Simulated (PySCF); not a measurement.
Molecule: Cyanopolyynes, C$_{5}$HN.

Bonds (- single, = double, # triple, : aromatic): C1#C2 1.217 Å, C2-C3 1.364 Å, C3#C4 1.222 Å, C4-C5 1.369 Å, C5#N6 1.164 Å. C1 carries H7.

Spin–spin couplings on one PBE0-D3(BJ)/def2-SVP geometry, PySCF 2.14, gas phase, non-relativistic, equivalent pairs averaged; isotopes 13C, 1H, 15N; functional B3LYP.

How do the couplings (Hz) change with the basis set? Times are CPU seconds on shared hosts with different chips, so compare them loosely. Far from the basis limit: 6-31G-J, pcJ-0, 6-31G*, def2-TZVP, cc-pVTZ.

Results:


| basis set | functions | 1J(C1,H7) | 1J(C3,C4) | 1J(C1,C2) | 1J(C2,C3) | 1J(C4,C5) | 1J(C5,N6) | 2J(C2,H7) | core-s |
| --- | --- | --- | --- | --- | --- | --- | --- | --- | --- |
| 6-31G-J | 76 | 301.4 | 259.1 | 231.5 | 189.1 | 184.0 | -12.3 | 53.1 | 7.6 |
| pcJ-0 | 81 | 272.5 | 216.9 | 194.1 | 156.1 | 148.1 | 2.2 | 40.9 | 7.8 |
| 6-31G* | 86 | 247.2 | 237.9 | 209.2 | 172.5 | 166.3 | -23.9 | 39.3 | 7.4 |
| pcJ-1 | 172 | 289.6 | 258.1 | 233.2 | 184.8 | 181.5 | -22.1 | 54.5 | 13 |
| def2-TZVP | 192 | 273.5 | 258.6 | 230.2 | 187.7 | 183.5 | -18.3 | 53.0 | 22 |
| cc-pVTZ | 194 | 271.1 | 307.6 | 293.2 | 194.8 | 167.3 | -35.5 | 55.9 | 22 |
| aug-cc-pVTZ-J | 296 | 295.3 | 255.7 | 228.2 | 183.6 | 179.1 | -20.1 | 57.5 | 49 |
| pcJ-2 | 330 | 291.8 | 252.9 | 226.1 | 180.4 | 176.0 | -20.5 | 57.1 | 62 |

The Fermi-contact term samples the wavefunction at the nucleus, which is why sets with added tight s functions (names with J) are made for couplings.

Hardware for the timed runs behind this: one thread of Intel Xeon Platinum 8375C (where recorded). Some machines were shared with other jobs.
